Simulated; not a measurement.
Input (B3LYP-D3(BJ)/def2-TZVP):

Input:
```yaml
crystal:
  periodic: [false, false, false]
  atoms:
    - {symbol: C, position_ang: [0.02740194, -0.65393602, -0.02209514]}
    - {symbol: C, position_ang: [1.52039226, -0.29928051, -0.02806938]}
    - {symbol: C, position_ang: [-0.85480886, 0.51761957, -0.01576213]}
    - {symbol: H, position_ang: [-0.18664874, -1.29975768, 0.91265032]}
    - {symbol: H, position_ang: [-0.19689432, -1.33202407, -0.89821734]}
    - {symbol: Cl, position_ang: [-2.56805246, 0.12406964, 0.02594710]}
    - {symbol: H, position_ang: [1.73864705, 0.32180863, -0.85357150]}
    - {symbol: H, position_ang: [1.81108897, 0.32582105, 0.85253339]}
    - {symbol: H, position_ang: [-0.65046925, 1.18918808, 0.91098151]}
    - {symbol: H, position_ang: [-0.69434056, 1.14270846, -0.87941765]}
basis:
  gaussian:
    orbitals: def2-TZVP
hamiltonian:
  xc: b3lyp
  dispersion: d3bj
total_charge: -1
relax: {f_tol: 0.002, max_steps: 150}
```

Output:

```
WARN dft: RAYON_NUM_THREADS=4 ignored (pool sized by the plan → 4); use --threads N
Functional definition: B3LYP
integrals: 0.08 GiB planned
1067 factors; their error is unknown
mean field: 0.74 GiB planned
mean field evaluation 1: about -15723.9160 eV, gradient 5.6e1 eV
mean field evaluation 2: about -15682.3905 eV, gradient 1.1e2 eV
mean field evaluation 4: about -15731.7993 eV, gradient 1.0e1 eV
mean field evaluation 8: about -15732.0775 eV, gradient 2.1e-1 eV
mean field evaluation 16: about -15732.0859 eV, gradient 5.1e-4 eV
mean field -15732.08587008 eV, -578.1434921345 hartree, gradient 3.4e-5 eV, S^2 0.000000; 0 other end points of the search recorded, 0 dependent functions left out
the calculation of the forces begins
reference -15732.08612393 eV, -578.1435014635 hartree; 21, 21 occupied and 145, 145 virtual orbitals, 1067 factors
relax step   1: F+E_penalty+E_count = -15732.42109881 eV  Δ(F+E_penalty+E_count) = +0.000e0 eV  max|allowed force component| = 2.626e0 eV/Å  Δτ_max = 0.0000 Å  (30 SCF iters, accepted)
these checks for a lower state are left out or cut short: starts, cluster_reference, orbital_swaps, neighbouring_geometries, increment
integrals: 0.08 GiB planned
1067 factors; their error is unknown
mean field: 0.74 GiB planned
mean field -15732.41706295 eV, -578.1556632480 hartree, gradient 8.4e-6 eV, S^2 0.000000; 0 other end points of the search recorded, 0 dependent functions left out
the calculation of the forces begins
reference -15732.41731688 eV, -578.1556725798 hartree; 21, 21 occupied and 145, 145 virtual orbitals, 1067 factors
relax step   2: F+E_penalty+E_count = -15732.74940957 eV  Δ(F+E_penalty+E_count) = -3.283e-1 eV  max|allowed force component| = 1.579e0 eV/Å  Δτ_max = 0.0687 Å  (33 SCF iters, accepted)
these checks for a lower state are left out or cut short: starts, cluster_reference, orbital_swaps, neighbouring_geometries, increment
integrals: 0.08 GiB planned
1067 factors; their error is unknown
mean field: 0.74 GiB planned
mean field evaluation 32: about -15732.4809 eV, gradient 6.9e-3 eV
mean field -15732.48088740 eV, -578.1580087534 hartree, gradient 8.4e-6 eV, S^2 0.000000; 0 other end points of the search recorded, 0 dependent functions left out
the calculation of the forces begins
reference -15732.48114576 eV, -578.1580182481 hartree; 21, 21 occupied and 145, 145 virtual orbitals, 1067 factors
relax step   3: F+E_penalty+E_count = -15732.81096863 eV  Δ(F+E_penalty+E_count) = -6.156e-2 eV  max|allowed force component| = 2.097e0 eV/Å  Δτ_max = 0.2000 Å  (39 SCF iters, accepted)
these checks for a lower state are left out or cut short: starts, cluster_reference, orbital_swaps, neighbouring_geometries, increment
integrals: 0.07 GiB planned
1067 factors; their error is unknown
mean field: 0.73 GiB planned
mean field -15732.71818478 eV, -578.1667292712 hartree, gradient 1.4e-5 eV, S^2 0.000000; 0 other end points of the search recorded, 0 dependent functions left out
the calculation of the forces begins
reference -15732.71844949 eV, -578.1667389993 hartree; 21, 21 occupied and 145, 145 virtual orbitals, 1067 factors
relax step   4: F+E_penalty+E_count = -15733.04296192 eV  Δ(F+E_penalty+E_count) = -2.320e-1 eV  max|allowed force component| = 4.746e-1 eV/Å  Δτ_max = 0.1468 Å  (33 SCF iters, accepted)
these checks for a lower state are left out or cut short: starts, cluster_reference, orbital_swaps, neighbouring_geometries, increment
integrals: 0.07 GiB planned
1067 factors; their error is unknown
mean field: 0.73 GiB planned
mean field -15732.84511674 eV, -578.1713939347 hartree, gradient 9.2e-6 eV, S^2 0.000000; 0 other end points of the search recorded, 0 dependent functions left out
the calculation of the forces begins
reference -15732.84538701 eV, -578.1714038669 hartree; 21, 21 occupied and 145, 145 virtual orbitals, 1067 factors
relax step   5: F+E_penalty+E_count = -15733.17124529 eV  Δ(F+E_penalty+E_count) = -1.283e-1 eV  max|allowed force component| = 8.705e-1 eV/Å  Δτ_max = 0.1951 Å  (40 SCF iters, accepted)
these checks for a lower state are left out or cut short: starts, cluster_reference, orbital_swaps, neighbouring_geometries, increment
integrals: 0.07 GiB planned
1067 factors; their error is unknown
[...]
mean field -15734.77352415 eV, -578.2422615999 hartree, gradient 1.4e-5 eV, S^2 0.000000; 0 other end points of the search recorded, 0 dependent functions left out
the calculation of the forces begins
reference -15734.77379901 eV, -578.2422717007 hartree; 21, 21 occupied and 145, 145 virtual orbitals, 1067 factors
relax step  23: F+E_penalty+E_count = -15735.03558683 eV  Δ(F+E_penalty+E_count) = -1.457e-2 eV  max|allowed force component| = 8.169e-2 eV/Å  Δτ_max = 0.1959 Å  (30 SCF iters, accepted)
these checks for a lower state are left out or cut short: starts, cluster_reference, orbital_swaps, neighbouring_geometries, increment
integrals: 0.07 GiB planned
1067 factors; their error is unknown
mean field: 0.70 GiB planned
mean field -15734.78708713 eV, -578.2427600303 hartree, gradient 1.5e-5 eV, S^2 0.000000; 0 other end points of the search recorded, 0 dependent functions left out
the calculation of the forces begins
reference -15734.78736248 eV, -578.2427701491 hartree; 21, 21 occupied and 145, 145 virtual orbitals, 1067 factors
relax step  24: F+E_penalty+E_count = -15735.04973965 eV  Δ(F+E_penalty+E_count) = -1.415e-2 eV  max|allowed force component| = 9.340e-2 eV/Å  Δτ_max = 0.1950 Å  (28 SCF iters, accepted)
these checks for a lower state are left out or cut short: starts, cluster_reference, orbital_swaps, neighbouring_geometries, increment
integrals: 0.07 GiB planned
1067 factors; their error is unknown
mean field: 0.71 GiB planned
mean field evaluation 192: about -15734.7958 eV, gradient 1.3e-5 eV
mean field -15734.79578950 eV, -578.2430798366 hartree, gradient 1.3e-5 eV, S^2 0.000000; 0 other end points of the search recorded, 0 dependent functions left out
the calculation of the forces begins
reference -15734.79606364 eV, -578.2430899108 hartree; 21, 21 occupied and 145, 145 virtual orbitals, 1067 factors
relax step  25: F+E_penalty+E_count = -15735.06499228 eV  Δ(F+E_penalty+E_count) = -1.525e-2 eV  max|allowed force component| = 1.323e-1 eV/Å  Δτ_max = 0.1963 Å  (31 SCF iters, accepted)
these checks for a lower state are left out or cut short: starts, cluster_reference, orbital_swaps, neighbouring_geometries, increment
integrals: 0.07 GiB planned
1067 factors; their error is unknown
mean field: 0.71 GiB planned
mean field -15734.80533478 eV, -578.2434306190 hartree, gradient 1.5e-5 eV, S^2 0.000000; 0 other end points of the search recorded, 0 dependent functions left out
the calculation of the forces begins
reference -15734.80560677 eV, -578.2434406146 hartree; 21, 21 occupied and 145, 145 virtual orbitals, 1067 factors
relax step  26: F+E_penalty+E_count = -15735.08014810 eV  Δ(F+E_penalty+E_count) = -1.516e-2 eV  max|allowed force component| = 8.046e-2 eV/Å  Δτ_max = 0.1950 Å  (29 SCF iters, accepted)
these checks for a lower state are left out or cut short: starts, cluster_reference, orbital_swaps, neighbouring_geometries, increment
integrals: 0.07 GiB planned
1067 factors; their error is unknown
mean field: 0.72 GiB planned
mean field -15734.81439652 eV, -578.2437636319 hartree, gradient 1.5e-5 eV, S^2 0.000000; 0 other end points of the search recorded, 0 dependent functions left out
the calculation of the forces begins
reference -15734.81466561 eV, -578.2437735207 hartree; 21, 21 occupied and 145, 145 virtual orbitals, 1067 factors
relax step  27: F+E_penalty+E_count = -15735.09652078 eV  Δ(F+E_penalty+E_count) = -1.637e-2 eV  max|allowed force component| = 6.529e-2 eV/Å  Δτ_max = 0.1988 Å  (29 SCF iters, accepted)
these checks for a lower state are left out or cut short: starts, cluster_reference, orbital_swaps, neighbouring_geometries, increment
integrals: 0.07 GiB planned
1067 factors; their error is unknown
mean field: 0.72 GiB planned
mean field -15734.82247553 eV, -578.2440605301 hartree, gradient 1.4e-5 eV, S^2 0.000000; 0 other end points of the search recorded, 0 dependent functions left out
the calculation of the forces begins
reference -15734.82274208 eV, -578.2440703256 hartree; 21, 21 occupied and 145, 145 virtual orbitals, 1067 factors
relax step  28: F+E_penalty+E_count = -15735.11165043 eV  Δ(F+E_penalty+E_count) = -1.513e-2 eV  max|allowed force component| = 6.453e-2 eV/Å  Δτ_max = 0.1974 Å  (29 SCF iters, accepted)
these checks for a lower state are left out or cut short: starts, cluster_reference, orbital_swaps, neighbouring_geometries, increment
integrals: 0.07 GiB planned
1067 factors; their error is unknown
mean field: 0.72 GiB planned
mean field -15734.82914224 eV, -578.2443055270 hartree, gradient 1.4e-5 eV, S^2 0.000000; 0 other end points of the search recorded, 0 dependent functions left out
the calculation of the forces begins
reference -15734.82940922 eV, -578.2443153385 hartree; 21, 21 occupied and 145, 145 virtual orbitals, 1067 factors
relax step  29: F+E_penalty+E_count = -15735.12294556 eV  Δ(F+E_penalty+E_count) = -1.130e-2 eV  max|allowed force component| = 1.045e-1 eV/Å  Δτ_max = 0.1975 Å  (29 SCF iters, accepted)
these checks for a lower state are left out or cut short: starts, cluster_reference, orbital_swaps, neighbouring_geometries, increment
integrals: 0.07 GiB planned
1067 factors; their error is unknown
mean field: 0.73 GiB planned
mean field evaluation 224: about -15734.8239 eV, gradient 5.6e-1 eV
mean field -15734.82436503 eV, -578.2441299680 hartree, gradient 1.3e-5 eV, S^2 0.000000; 0 other end points of the search recorded, 0 dependent functions left out
the calculation of the forces begins
reference -15734.82463121 eV, -578.2441397498 hartree; 21, 21 occupied and 145, 145 virtual orbitals, 1067 factors
relax step  30: F+E_penalty+E_count = -15735.12450766 eV  Δ(F+E_penalty+E_count) = -1.562e-3 eV  max|allowed force component| = 1.176e-1 eV/Å  Δτ_max = 0.1950 Å  (29 SCF iters, accepted)
these checks for a lower state are left out or cut short: starts, cluster_reference, orbital_swaps, neighbouring_geometries, increment
integrals: 0.07 GiB planned
1067 factors; their error is unknown
mean field: 0.73 GiB planned
mean field -15734.83110950 eV, -578.2443778224 hartree, gradient 1.3e-5 eV, S^2 0.000000; 0 other end points of the search recorded, 0 dependent functions left out
the calculation of the forces begins
reference -15734.83137684 eV, -578.2443876472 hartree; 21, 21 occupied and 145, 145 virtual orbitals, 1067 factors
relax step  31: F+E_penalty+E_count = -15735.12707115 eV  Δ(F+E_penalty+E_count) = -2.563e-3 eV  max|allowed force component| = 9.063e-2 eV/Å  Δτ_max = 0.0588 Å  (29 SCF iters, accepted)
these checks for a lower state are left out or cut short: starts, cluster_reference, orbital_swaps, neighbouring_geometries, increment
integrals: 0.07 GiB planned
1067 factors; their error is unknown
mean field: 0.73 GiB planned
mean field -15734.83156150 eV, -578.2443944334 hartree, gradient 1.3e-5 eV, S^2 0.000000; 0 other end points of the search recorded, 0 dependent functions left out
the calculation of the forces begins
reference -15734.83182878 eV, -578.2444042557 hartree; 21, 21 occupied and 145, 145 virtual orbitals, 1067 factors
relax step  32: F+E_penalty+E_count = -15735.12759904 eV  Δ(F+E_penalty+E_count) = -5.279e-4 eV  max|allowed force component| = 8.241e-3 eV/Å  Δτ_max = 0.0090 Å  (31 SCF iters, accepted)
these checks for a lower state are left out or cut short: starts, cluster_reference, orbital_swaps, neighbouring_geometries, increment
integrals: 0.07 GiB planned
1067 factors; their error is unknown
mean field: 0.73 GiB planned
mean field -15734.83152371 eV, -578.2443930446 hartree, gradient 1.3e-5 eV, S^2 0.000000; 0 other end points of the search recorded, 0 dependent functions left out
the calculation of the forces begins
reference -15734.83179101 eV, -578.2444028676 hartree; 21, 21 occupied and 145, 145 virtual orbitals, 1067 factors
relax step  33: F+E_penalty+E_count = -15735.12761299 eV  Δ(F+E_penalty+E_count) = -1.395e-5 eV  max|allowed force component| = 1.624e-3 eV/Å  Δτ_max = 0.0028 Å  (30 SCF iters, accepted)
these checks for a lower state are left out or cut short: starts, cluster_reference, orbital_swaps, neighbouring_geometries, increment
integrals: 0.07 GiB planned
1067 factors; their error is unknown
mean field: 0.73 GiB planned
mean field evaluation 256: about -15734.8315 eV, gradient 1.3e-5 eV
mean field -15734.83151580 eV, -578.2443927540 hartree, gradient 1.3e-5 eV, S^2 0.000000; 0 other end points of the search recorded, 0 dependent functions left out
the calculation of the forces begins
reference -15734.83178311 eV, -578.2444025771 hartree; 21, 21 occupied and 145, 145 virtual orbitals, 1067 factors
relax step  34: F+E_penalty+E_count = -15735.12761386 eV  Δ(F+E_penalty+E_count) = -8.765e-7 eV  max|allowed force component| = 3.939e-4 eV/Å  Δτ_max = 0.0022 Å  (30 SCF iters, accepted)
integrals: 0.07 GiB planned
1067 factors; their error is unknown
mean field: 0.73 GiB planned
mean field -15734.83151580 eV, -578.2443927540 hartree, gradient 1.3e-5 eV, S^2 0.000000; 1 other end points of the search recorded, 0 dependent functions left out
the calculation of the forces begins
reference -15734.83178311 eV, -578.2444025771 hartree; 21, 21 occupied and 145, 145 virtual orbitals, 1067 factors
Total energy: -15735.12788117 eV, -578.2552839801 hartree
Atom 0 at     0.170795    -0.917596    -0.019833 Å, force    -0.000145     0.000128    -0.000178 eV/Å
Atom 1 at     0.813443     0.436025    -0.146668 Å, force     0.000074    -0.000004    -0.000121 eV/Å
Atom 2 at    -0.261480     0.207245     0.879751 Å, force    -0.000025     0.000038     0.000394 eV/Å
Atom 3 at     0.752557    -1.726304     0.409238 Å, force     0.000074     0.000102     0.000139 eV/Å
Atom 4 at    -0.524809    -1.179916    -0.806865 Å, force    -0.000071    -0.000026    -0.000177 eV/Å
Atom 5 at    -2.155179     0.833578    -2.070701 Å, force     0.000032    -0.000039    -0.000009 eV/Å
Atom 6 at     0.516800     1.014447    -1.012438 Å, force     0.000152    -0.000022    -0.000170 eV/Å
Atom 7 at     1.835841     0.555334     0.195420 Å, force     0.000041    -0.000055     0.000059 eV/Å
Atom 8 at     0.023925     0.169678     1.925549 Å, force     0.000088    -0.000024    -0.000044 eV/Å
Atom 9 at    -1.225578     0.643727     0.651525 Å, force    -0.000221    -0.000100     0.000107 eV/Å
Dipole moment:     1.050352    -0.405471     1.011919 e Å
```
